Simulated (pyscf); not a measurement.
Structures and frequencies: ωB97X-D3(BJ)/def2-SVP in PySCF.

Question: PBE/def2-TZVP puts the barrier of H₃C–Sb(CH₃)–CH₃ + ammonia (NH₃) → H₃C–Sb(CH₃)–NH₂ + methane (CH₄) (four-centre exchange; singlet surface; C–Sb, H–N broken, N–Sb, C–H formed) at 42.1 kcal/mol and the reaction energy at -4.5 kcal/mol, from the separated reactants. What do B3LYP-D3(BJ)/def2-TZVP, PBE0-D3(BJ)/def2-TZVP, ωB97M-D3(BJ)/def2-TZVP give on the same structures?

Answer: B3LYP-D3(BJ): ΔE‡ = 45.2 kcal/mol, ΔE = -4.9 kcal/mol; PBE0-D3(BJ): ΔE‡ = 44.7 kcal/mol, ΔE = -3.6 kcal/mol; ωB97M-D3(BJ): ΔE‡ = 47.7 kcal/mol, ΔE = -4.3 kcal/mol. PBE's barrier lies under all of them, by 2.6 to 5.6 kcal/mol. Its reaction energy lies among theirs. This is the saddle that the search found; another between the same sides may lie lower. Elements past Kr carry the def2 core potentials, without spin-orbit coupling.
